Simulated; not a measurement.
**C3H5Cl: ladder of methods at one geometry from a Python script**

How do the methods compare on C3H5Cl, in result and in cost? A script is to give a ladder of methods at one geometry; the system is C3H5Cl.

All numbers are computed with an electronic-structure code through its Python package. The levels of theory stand in the script.

## (1) The structure

Bond lengths: C1–C2 1.492 Å, C2–C3 1.336 Å, C3–Cl4 1.713 Å, C1–H5 1.095 Å, C1–H6 1.094 Å, C1–H7 1.094 Å, C2–H8 1.088 Å, C3–H9 1.083 Å. Angles: C1–C2–C3 123.7°, C1–C2–H8 116.6°, C3–C2–H8 119.8°, C2–C1–H5 112.2°, C2–C1–H6 109.9°, C2–C1–H7 109.9°, H5–C1–H6 108.2°, H5–C1–H7 108.2°, H6–C1–H7 108.3°, C2–C3–Cl4 122.7°, C2–C3–H9 124.9°, Cl4–C3–H9 112.5°.

The script holds or builds the structure itself.

## (2) Script

Contents of methods.py:

```python
# -*- coding: utf-8 -*-
"""One geometry of C3H5Cl, method by method."""

import dft as az

BASIS_SET = "def2-SVP"

GEOMETRY = """
C    -1.20480    0.02590    0.00990
C     0.20680   -0.45670    0.05350
C     1.26820    0.34680   -0.05610
Cl    2.87800   -0.23600   -0.00240
H    -1.26680    1.11090   -0.12190
H    -1.71700   -0.23470    0.94110
H    -1.73610   -0.44970   -0.82010
H     0.35110   -1.52690    0.18260
H     1.22050    1.42050   -0.18670
"""

mol = az.Crystal.molecule()
for line in GEOMETRY.strip().splitlines():
    symbol, *xyz = line.split()
    mol = mol.atom(symbol, [float(v) for v in xyz])

model = (
    mol.calculation()
    .basis(gaussian=BASIS_SET)
    .scf(lower_state_search="standard")
)

methods = ["mp2", "ccsd", "ccsd_t"]
reports = [model.correlation(m).run(threads=1, backend="cpu").report for m in methods]
print(f"Hartree-Fock reference {reports[0]['reference_energy_ev'] / 27.211386246:.6f} Ha")
best = reports[-1]["free_energy_ev"] - reports[-1]["reference_energy_ev"]
for method, each in zip(methods, reports):
    gained = each["free_energy_ev"] - each["reference_energy_ev"]
    print(f"{method:8s} total {each['free_energy_ev'] / 27.211386246:.6f} Ha  correlation {gained:9.4f} eV  ({100 * gained / best:.1f} % of the last)")
```

## (3) The input behind the calls

The engine receives this input (first run):

```yaml
crystal:
  periodic: [false, false, false]
  atoms:
    - { symbol: C, position_ang: [-1.2048, 0.0259, 0.0099] }
    - { symbol: C, position_ang: [0.2068, -0.4567, 0.0535] }
    - { symbol: C, position_ang: [1.2682, 0.3468, -0.0561] }
    - { symbol: Cl, position_ang: [2.878, -0.236, -0.0024] }
    - { symbol: H, position_ang: [-1.2668, 1.1109, -0.1219] }
    - { symbol: H, position_ang: [-1.717, -0.2347, 0.9411] }
    - { symbol: H, position_ang: [-1.7361, -0.4497, -0.8201] }
    - { symbol: H, position_ang: [0.3511, -1.5269, 0.1826] }
    - { symbol: H, position_ang: [1.2205, 1.4205, -0.1867] }
basis:
  gaussian:
    orbitals: def2-SVP
correlation:
  method: mp2
scf:
  lower_state_search: standard
```

## (4) The run

Run with:

```
$ python methods.py
```

The program printed:

```text
Hartree-Fock reference -575.758726 Ha
mp2      total -576.304806 Ha  correlation  -14.8596 eV  (89.3 % of the last)
ccsd     total -576.351242 Ha  correlation  -16.1232 eV  (96.9 % of the last)
ccsd_t   total -576.370051 Ha  correlation  -16.6350 eV  (100.0 % of the last)
```

It took 11 s on 1 thread of Intel Xeon Platinum 8375C at 2.90GHz (Ice Lake), shared host; peak memory 0.34 GiB.

## (5) Inputs of later runs

The engine's inputs for the other runs:

Run 2, against run 1:

```diff
@@ -17 +17 @@
-  method: mp2
+  method: ccsd
```

Run 3, against run 1:

```diff
@@ -17 +17 @@
-  method: mp2
+  method: ccsd_t
```

Lines on the test bed's own set-up are left out of the output.

A comment line of the script is reworded here; the code is as run.

## (6) The engine's runs

From the records of these 3 runs:

| run | method | energy (eV) | iterations in all | CPU time (s) |
| --- | --- | --- | --- | --- |
| 1 | mp2 | -15682.0527 | 15 | 1.1 |
| 2 | ccsd | -15683.3163 | 21 | 3.8 |
| 3 | ccsd_t | -15683.8281 | 21 | 5.2 |

Correlation energies (total less mean field):

| method | correlation (eV) | share of the last | miss against the last (eV) | CPU time (s) |
| --- | --- | --- | --- | --- |
| mp2 | -14.860 | 89.3 % | +1.775 | 1.1 |
| ccsd | -16.123 | 96.9 % | +0.512 | 3.8 |
| ccsd_t | -16.635 | 100.0 % | +0.000 | 5.2 |

## (7) Outcome

| quantity | value |
| --- | --- |
| runs compared | 3 |
| correlation energy, last run | -16.635 eV |

In words: mp2 catches 89 % of the correlation energy of ccsd_t. In CPU time, run 3 (ccsd_t) cost about 4.7 times as much as run 1 (mp2). Caveats:
- The geometry is a force-field or estimated start, not a minimum of this method, and the basis set is short of its limit. A lower total doesn't mark the better method: functionals have no common bound, and MP2 and coupled cluster aren't variational.
- Inner cores stay frozen, so this is valence correlation.
